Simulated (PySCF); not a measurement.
Two-photon absorption: 1-butanethiol, C$_{4}$H$_{10}$S

Geometry:
```tsv
atom	x (Å)	y (Å)	z (Å)
C1	-1.950	0.726	0.882
C2	-1.055	-0.055	-0.064
C3	0.416	0.037	0.310
C4	1.306	-0.752	-0.630
S5	3.063	-0.734	-0.193
H6	-1.861	0.353	1.905
H7	-3.000	0.655	0.592
H8	-1.679	1.786	0.894
H9	-1.193	0.311	-1.088
H10	-1.360	-1.108	-0.075
H11	0.729	1.088	0.307
H12	0.567	-0.322	1.333
H13	1.189	-0.412	-1.662
H14	1.035	-1.812	-0.614
H15	3.254	0.585	-0.356
```

The calculation used TDDFT CAM-B3LYP/def2-TZVPD excited states, vertical, gas phase (PySCF). Geometry: PBE0-D3(BJ)/def2-TZVP.

(1) Give the one- and two-photon strengths of the lowest singlets.

## Answers

(1) δ for parallel linear polarisation; σ at the peak of a Lorentzian of half width 0.1 eV, single beam; Ω is circular over linear.
```
state  E (eV)      f  photon λ (nm)  δ (au)  σ (GM)     Ω                                main
   S1    5.35  0.005            463    1.71    0.02  0.97    HOMO→LUMO 0.58, HOMO→LUMO+4 0.13
   S2    6.05  0.028            410    76.5    1.03  1.36    HOMO→LUMO+1 0.71, HOMO→LUMO 0.09
   S3    6.74  0.014            368    85.2    1.42  1.41  HOMO→LUMO+3 0.69, HOMO→LUMO+2 0.10
   S4    6.94  0.026            357     214    3.77  0.55  HOMO→LUMO+4 0.44, HOMO→LUMO+3 0.22
   S5    7.14  0.001            347     210    3.92  0.25    HOMO→LUMO+2 0.40, HOMO→LUMO 0.22
   S6    7.84  0.051            316    39.5    0.89  1.39  HOMO→LUMO+8 0.42, HOMO→LUMO+6 0.19
```

The PySCF run behind this (15 atoms in its input) took 67 s on one thread of Arm Neoverse V1. The host was shared with other jobs.
